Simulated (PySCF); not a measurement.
Geometries of 2 isomers of C3H6N2, from PBE0-D3(BJ)/def2-SVP geometry optimisation, gas phase (PySCF). One conformer each, no zero-point energy, no frequencies.

**Question.** Which isomer lies lower at this level?
A.
```xyz
11
angstrom
C      0.941   -0.883    0.245
N      0.073    0.276    0.208
C     -1.289    0.081   -0.244
C      0.624    1.478    0.071
N      1.102    2.536   -0.017
H      1.900   -0.612    0.704
H      0.474   -1.670    0.858
H      1.135   -1.293   -0.764
H     -1.857    1.011   -0.114
H     -1.338   -0.218   -1.308
H     -1.766   -0.705    0.361
```
B.
```xyz
11
angstrom
N      1.808   -0.348    0.421
C      1.121    0.124   -0.530
C     -0.354   -0.049   -0.693
C     -1.301    0.575    0.273
N     -0.997   -0.838    0.340
H      1.171   -0.892    1.025
H      1.622    0.731   -1.304
H     -0.709   -0.135   -1.728
H     -0.898    1.179    1.094
H     -2.276    0.901   -0.104
H     -1.749   -1.411   -0.037
```

**Answer.** A. That is `CN(C)C#N`, 15.6 kcal/mol below the other.

| SMILES | atoms numbered as above | E (Eh) | relative (kcal/mol) | relative (kJ/mol) | dipole (D) |
| --- | --- | --- | --- | --- | --- |
| CN(C)C#N | [CH3:1][N:2]([CH3:3])[C:4]#[N:5] | -226.96733 | 0.0 | 0.0 | 4.77 |
| [H]/N=C\[C@@H]1CN1 | [H]/[N:1]=[CH:2]\[C@@H:3]1[CH2:4][NH:5]1 | -226.94247 | 15.6 | 65.3 | 3.89 |

As drawn, the lower has a C≡N group, which the higher lacks; the higher has a three-membered ring, a C=N bond and an N–H bond, which the lower lacks.

Run times: of two timed runs behind this (PBE0-D3(BJ)/def2-SVP geometry optimisation; inputs of 11 atoms), the shorter took 20 s of wall time and the longer 31 s, on one thread of Arm Neoverse V2 (where recorded). Some hosts were shared with other jobs.
